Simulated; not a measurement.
An input meant for Si(OH)H3 (SiOH4) (charge 0, singlet).

```yaml
crystal:
  periodic: [false, false, false]
  atoms:
    - {symbol: Si, position_ang: [-0.064159, -0.121033, -0.370819]}
    - {symbol: O, position_ang: [-0.064073, -0.093911, 1.278416]}
    - {symbol: H, position_ang: [0.350947, 0.656126, 1.711279]}
    - {symbol: H, position_ang: [1.317523, -0.127947, -0.922961]}
    - {symbol: H, position_ang: [-0.776957, 1.053600, -0.941911]}
    - {symbol: H, position_ang: [-0.763270, -1.366835, -0.753993]}
basis:
  gaussian: {orbitals: def2-mTZVP, fitting: {mean_field: cc-pVTZ-jkfit}}
magnetization: {spin_polarized: true, initial_magnetization: 3}
hamiltonian: {xc: {name: revPBE0}}
scf: {omitted_lower_state_checks: [starts]}
output: {forces: true}
```

```sh
$ dft run in.yaml --threads 4 --pin off --events-out ev --progress --plain --max-ram 3916MiB
```

Question: Predict how the program answers.

Answer: The program refused the input. The number of unpaired electrons doesn't fit the electron count.
```
Error: a molecule whose nuclei and cores have a total charge of 26 cannot have a net charge of 0 together with 3 unpaired electrons
```

The run behind this (6 atoms in its input) lasted 0.05 s of wall time on 4 threads of AMD EPYC 9B14. The host was shared, so the time is rough. The program was a development build.
